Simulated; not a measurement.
The input, for the program:

```yaml
crystal:
  periodic: [false, false, false]
  atoms:
    - {symbol: N, position_ang: [0.000000, 0.000000, 0.000000]}
    - {symbol: As, position_ang: [0.000000, 0.000000, 2.175000]}
basis:
  gaussian: {orbitals: aug-cc-pVDZ}
magnetization: {spin_polarized: true, initial_magnetization: 0}
hamiltonian: {pseudopotentials: {relativity: none}}
correlation: {method: bccd, electrons: outside_noble_gas}
```

```sh
$ dft run in.yaml --threads 1 --pin off --events-out ev --progress --plain --max-ram 2393MiB
```

The program prints:

```
656 factors; integrals over basis functions are off by at most 6.7e-4 eV
mean field evaluation 1: about -62259.9512 eV, gradient 4.0e1 eV
mean field evaluation 2: about -62259.9511 eV, gradient 4.0e1 eV
mean field evaluation 4: about -62268.5936 eV, gradient 1.2e1 eV
mean field evaluation 8: about -62269.5042 eV, gradient 8.4e-1 eV
mean field evaluation 16: about -62269.9597 eV, gradient 1.6e0 eV
mean field evaluation 32: about -62274.8636 eV, gradient 1.3e0 eV
mean field evaluation 64: about -62269.9688 eV, gradient 2.9e0 eV
mean field evaluation 96: about -62273.2589 eV, gradient 4.2e-3 eV
mean field evaluation 128: about -62272.5887 eV, gradient 7.9e-1 eV
mean field evaluation 160: about -62273.2167 eV, gradient 7.0e-1 eV
...
mean field -62274.93940528 eV, -2288.5618116741 hartree, gradient 2.6e-6 eV, S^2 2.258912; 11 other end points of the search recorded, 0 dependent functions left out
determinant -62274.93940528 eV, -2288.5618116741 hartree, with singles and doubles -62280.63651929 eV, -2288.7711767524 hartree
determinant -62273.25892621 eV, -2288.5000552071 hartree, with singles and doubles -62279.75070569 eV, -2288.7386237028 hartree
determinant -62272.59935447 eV, -2288.4758163929 hartree, with singles and doubles -62278.56456596 eV, -2288.6950338717 hartree
determinant -62271.55860885 eV, -2288.4375696969 hartree, with singles and doubles -62278.24663987 eV, -2288.6833503037 hartree
15 core orbitals not correlated: weight in the atoms' cores, before any rotation towards them, 1.000 or more for the frozen orbitals, at most 0.000 for the correlated occupied ones
reference -62274.93940528 eV, -2288.5618116741 hartree; 5, 5 occupied and 39, 39 virtual orbitals, 656 factors
second order -4.49106295 eV of doubles, -0.00000000 eV of singles
...
cycle   8  -5.69060695 eV  change    1.2e-3 eV  update   2.1e-3
cycle   9  -5.69238912 eV  change   -1.8e-3 eV  update   1.2e-3
cycle  10  -5.69240641 eV  change   -1.7e-5 eV  update   6.5e-4
cycle  11  -5.69187073 eV  change    5.4e-4 eV  update   3.1e-4
cycle  12  -5.69194003 eV  change   -6.9e-5 eV  update   1.2e-4
cycle  13  -5.69195729 eV  change   -1.7e-5 eV  update   6.9e-5
cycle  14  -5.69186121 eV  change    9.6e-5 eV  update   3.4e-5
cycle  15  -5.69183553 eV  change    2.6e-5 eV  update   1.8e-5
cycle  16  -5.69183783 eV  change   -2.3e-6 eV  update   7.6e-6
cycle  17  -5.69183527 eV  change    2.6e-6 eV  update   3.0e-6
WARN: the results are in doubt because among natural orbitals full CI differs from the method by -0.241 eV
Total energy: -62280.63124055 eV, -2288.7709827620 hartree
In doubt: among natural orbitals full CI differs from the method by -0.241 eV
```

The singles that turn the determinant into the Brueckner one have T1 = 0.090.

Ran on 1 thread of INTEL XEON PLATINUM 8581C, shared host: 17 s wall, 0.2 GiB peak host memory.

Hardware used: one thread of Intel Xeon Platinum 8581C. The machine was shared, and the program was a development build.
